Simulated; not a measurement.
We consider HgS (P3₂21, No. 154), described by r²SCAN+rVV10 (PAW).

Numerical settings: plane-wave cutoff 560 eV, 12×12×4 k mesh (along the axes of the cell as run), Fermi–Dirac smearing 0.01 eV, scalar-relativistic PAW data made under PBE.

Response to compression and expansion:

Shape and atoms are relaxed at each volume.

| V (Å³/atom) | P (GPa) | direct gap at Γ (eV) | smallest gap on the k mesh (eV) | c (Å) |
|---|---|---|---|---|
| 22.894 | 1.14 | 1.537 | 1.493 | 9.461 |
| 23.371 | 0.51 | 1.615 | 1.575 | 9.503 |
| 23.848 | -0.01 | 1.694 | 1.657 | 9.535 |
| 24.325 | -0.47 | 1.765 | 1.729 | 9.565 |
| 24.802 | -0.85 | 1.835 | 1.800 | 9.603 |

A straight line through the gaps at Γ against ln V gives a volume deformation potential dE_g(Γ)/d ln V of 3.7 eV: the gap at Γ narrows under compression.

Note: the bulk modulus comes from volumes at which shape and atoms were relaxed.

Spin–orbit coupling is not included.
